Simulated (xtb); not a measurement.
**C4H6N− (SMILES CC[CH-]C#N): GFN1-xTB**

What is the vertical singlet–triplet gap of C4H6N− at GFN1-xTB? 

Program for the calculation: xtb 6.7.1.

## (1) The structure to begin with

C4H6N− has 11 atoms, charge -1, and is taken as a singlet. SMILES: `CC[CH-]C#N`. Geometry: relaxed at GFN2-xTB. This is one conformer, not always the lowest.

Bond lengths: C1–C2 1.549 Å, C2–C3 1.498 Å, C3–C4 1.353 Å, C4–N5 1.177 Å, C1–H6 1.096 Å, C1–H7 1.091 Å, C1–H8 1.089 Å, C2–H9 1.105 Å, C2–H10 1.098 Å, C3–H11 1.092 Å. Some angles: C1–C2–C3 114.5°, C2–C3–C4 120.9°, C3–C4–N5 174.0°, C1–C2–H9 107.1°, C1–C2–H10 107.7°, C3–C2–H9 110.6°, C3–C2–H10 109.5°, C2–C1–H6 111.9°, C2–C1–H7 110.1°, C2–C1–H8 109.7°.

## (2) Energy and forces at GFN1-xTB

The input, mol.coord:

```
$coord
     -1.372526981577      0.094410717186      2.227779231060  c
      1.049175944392      0.624459997883      0.671816534566  c
      1.294216730972     -0.922413115952     -1.685201066158  c
      0.207397442178     -0.166428179796     -3.873144870510  c
     -0.522962807729      0.529916999868     -5.855448677982  n
     -1.464518849324      1.259861510027      3.936431798424  h
     -1.434283231330     -1.886891535439      2.792221527225  h
     -3.034125368438      0.482787230319      1.077124993775  h
      2.676702569226      0.295080734360      1.937498401056  h
      1.051991636318      2.639701731706      0.179146036615  h
      1.548932915311     -2.950467192901     -1.408223908071  h
$end
```

The run is started by

```console
$ xtb -c -1 --uhf 0 --grad --gfn 1 -- mol.coord | tee out.txt
```

Output:

```text
* xtb version 6.7.1
[...]
          :  # basis functions                  32          :
[...]
          :  # electrons                        28          :
[...]
          :  Hamiltonian                  GFN1-xTB          :
[...]
          :  net charge                         -1          :
          :  unpaired electrons                  0          :
[...]
   *** convergence criteria satisfied after 10 iterations ***
[...]
         ::                     SUMMARY                     ::
         :::::::::::::::::::::::::::::::::::::::::::::::::::::
         :: total energy             -15.039919511879 Eh    ::
         :: gradient norm              0.027392572085 Eh/a0 ::
         :: HOMO-LUMO gap              3.982802393094 eV    ::
         ::.................................................::
         :: SCC energy               -15.277841588190 Eh    ::
         :: -> electrostatic           0.142089174168 Eh    ::
         :: repulsion energy           0.241315170499 Eh    ::
         :: dispersion energy         -0.003393094188 Eh    ::
         :: halogen bond corr.         0.000000000000 Eh    ::
         :: add. restraining           0.000000000000 Eh    ::
         :: total charge              -1.000000000000 e     ::
         :::::::::::::::::::::::::::::::::::::::::::::::::::::
[...]
        14        2.0000           -0.1216183              -3.3094 (HOMO)
        15                          0.0247470               0.6734 (LUMO)
[...]
     #   Z sym  total        # sym  WBO       # sym  WBO       # sym  WBO
 ---------------------------------------------------------------------------
     1   6 c    3.989 --     6 h    0.989     7 h    0.989     8 h    0.988
                             2 c    0.982
     2   6 c    3.984 --     3 c    1.004     1 c    0.982    10 h    0.980
                             9 h    0.979
     3   6 c    3.656 --     4 c    1.397     2 c    1.004    11 h    0.958
                             5 n    0.223
     4   6 c    3.962 --     5 n    2.527     3 c    1.397
     5   7 n    2.835 --     4 c    2.527     3 c    0.223
     6   1 h    1.013 --     1 c    0.989
     7   1 h    1.023 --     1 c    0.989
     8   1 h    1.023 --     1 c    0.988
     9   1 h    1.025 --     2 c    0.979
    10   1 h    1.018 --     2 c    0.980
[...]
          | TOTAL ENERGY              -15.039919511879 Eh   |
          | GRADIENT NORM               0.027392572085 Eh/α |
          | HOMO-LUMO GAP               3.982802393094 eV   |
           -------------------------------------------------
[...]
```

Standard error:

```text
normal termination of xtb
```

Run time: 0.064 s. Hardware: 1 thread of Intel Xeon Platinum 8175M at 2.50GHz (Skylake/Cascade Lake), shared host.

## (3) The triplet at the same level

The input, .CHRG:

```
-1
```

The input, .UHF:

```
2
```

The input, mol.xyz:

```xyz
11

C     -0.72631     0.04996     1.17889
C      0.55520     0.33045     0.35551
C      0.68487    -0.48812    -0.89177
C      0.10975    -0.08807    -2.04958
N     -0.27674     0.28042    -3.09857
H     -0.77499     0.66669     2.08307
H     -0.75899    -0.99850     1.47758
H     -1.60559     0.25548     0.56999
H      1.41645     0.15615     1.02528
H      0.55669     1.39687     0.09480
H      0.81966    -1.56132    -0.74520
```

The run is started by

```console
$ xtb --grad --gfn 1 --json -- mol.xyz > mol.out 2> xtb.err
```

Output:

```text
* xtb version 6.7.1
[...]
          :  # basis functions                  32          :
[...]
          :  # electrons                        28          :
[...]
          :  Hamiltonian                  GFN1-xTB          :
[...]
          :  net charge                         -1          :
          :  unpaired electrons                  2          :
[...]
   *** convergence criteria satisfied after 22 iterations ***
[...]
         ::                     SUMMARY                     ::
         :::::::::::::::::::::::::::::::::::::::::::::::::::::
         :: total energy             -14.880571223708 Eh    ::
         :: gradient norm              0.194396637086 Eh/a0 ::
         :: HOMO-LUMO gap              0.192761333667 eV    ::
         ::.................................................::
         :: SCC energy               -15.118493300026 Eh    ::
         :: -> electrostatic           0.134590357647 Eh    ::
         :: repulsion energy           0.241315170506 Eh    ::
         :: dispersion energy         -0.003393094188 Eh    ::
         :: halogen bond corr.         0.000000000000 Eh    ::
         :: add. restraining           0.000000000000 Eh    ::
         :: total charge              -1.000000000000 e     ::
         :::::::::::::::::::::::::::::::::::::::::::::::::::::
[...]
        15        0.9765            0.0312347               0.8499 (HOMO)
        16        0.0235            0.0383186               1.0427 (LUMO)
[...]
     #   Z sym  total        # sym  WBO       # sym  WBO       # sym  WBO
 ---------------------------------------------------------------------------
     1   6 C    3.991 --     6 H    0.984     7 H    0.983     8 H    0.981
                             2 C    0.979
     2   6 C    3.985 --     3 C    0.996     1 C    0.979    10 H    0.974
                             9 H    0.967
     3   6 C    3.656 --     4 C    1.398     2 C    0.996    11 H    0.960
                             5 N    0.241
     4   6 C    3.724 --     5 N    2.098     3 C    1.398
     5   7 N    2.503 --     4 C    2.098     3 C    0.241
     6   1 H    1.082 --     1 C    0.984
     7   1 H    1.043 --     1 C    0.983
     8   1 H    1.057 --     1 C    0.981
     9   1 H    1.060 --     2 C    0.967
    10   1 H    1.115 --     2 C    0.974
[...]
          | TOTAL ENERGY              -14.880571223708 Eh   |
          | GRADIENT NORM               0.194396637086 Eh/α |
          | HOMO-LUMO GAP               0.192761333667 eV   |
           -------------------------------------------------
[...]
```

Standard error:

```text
normal termination of xtb
```

Run time: 0.068 s. Hardware: 1 thread of Intel Xeon Platinum 8175M at 2.50GHz (Skylake/Cascade Lake), shared host.

## (4) Summary of results

At GFN1-xTB:

| quantity | value |
| --- | --- |
| singlet: total energy | -15.03992 Eh |
| singlet: HOMO energy | -3.31 eV |
| singlet: LUMO energy | 0.67 eV |
| singlet: HOMO–LUMO gap | 3.98 eV |
| singlet: dispersion energy | -8.91 kJ/mol |
| singlet: largest force on an atom | 1.036 eV/Å |
| triplet: total energy | -14.88057 Eh |
| triplet: HOMO energy (partly filled) | 0.85 eV |
| triplet: LUMO energy | 1.04 eV |
| triplet: dispersion energy | -8.91 kJ/mol |
| triplet: largest force on an atom | 7.486 eV/Å |
| vertical energy of the triplet above the singlet | 4.336 eV |

What this shows: The method runs without spin polarisation, so open shells lack the exchange term that lowers high spin: such gaps come out too high and can have the wrong sign. The largest force (singlet) is 1.04 eV/Å: the shape isn't a stationary point for this species at this level. At this shape the triplet lies 4.34 eV (418 kJ/mol) above the singlet. For an anion a state so high probably lies above electron detachment. The HOMO (triplet) lies at positive energy, 0.85 eV: the electron is unbound at this level or held by a compact basis; values depend on the basis.
